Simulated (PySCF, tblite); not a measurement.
Isomers of C4H8F (doublet state), one GFN2-xTB conformer each. Single-point energies are computed at B3LYP/pcH-1 (PySCF, gas phase, no added dispersion term), electronic only. GFN2-xTB treats the open shell by occupation alone, and not every SCF solution was tested for stability.

| SMILES | GFN2-xTB relative energy (kJ/mol) |
| --- | --- |
| C[C](C)CF | 0.0 |
| CCC[CH]F | 20.1 |

Conformers: `[CH3:1][C:2]([CH3:3])[CH2:4][F:5]` (doublet state) with C1–C2–C4–F5 -82°; `[CH3:1][CH2:2][CH2:3][CH:4][F:5]` (doublet state) with C1–C2–C3–C4 -178°, C2–C3–C4–F5 78°.

Task: What does B3LYP/pcH-1 give for the same structures?

Result: 
```json
{"SMILES": "C[C](C)CF", "B3LYP/pcH-1 E (Eh)": "-257.05193", "B3LYP/pcH-1 (kJ/mol)": "0.0", "GFN2-xTB (kJ/mol)": "0.0", "point group": "Cs"}
{"SMILES": "CCC[CH]F", "B3LYP/pcH-1 E (Eh)": "-257.04533", "B3LYP/pcH-1 (kJ/mol)": "17.3", "GFN2-xTB (kJ/mol)": "20.1", "point group": "C1"}
```

Both levels put the same isomer lowest. Neighbours under 21 kJ/mol apart (C[C](C)CF and CCC[CH]F) can change places with a better method, another conformer or zero-point energy.

Task: What happens when harmonic zero-point energies from GFN2-xTB frequencies are added?

Result: 
| SMILES | ZPE (kJ/mol) | electronic (kJ/mol) | with ZPE (kJ/mol) |
| --- | --- | --- | --- |
| C[C](C)CF | 281.4 | 0.0 | 0.0 |
| CCC[CH]F | 286.1 | 17.3 | 22.0 |

The zero-point energies span 4.7 kJ/mol. The order is unchanged.

Wall time of the runs with 13 atoms in the input: PySCF (2 runs), 42 to 65 s each. They ran on one thread of Arm Neoverse N1 or Intel Xeon at 2.5 GHz. The hosts were shared with other jobs, which can slow a run.
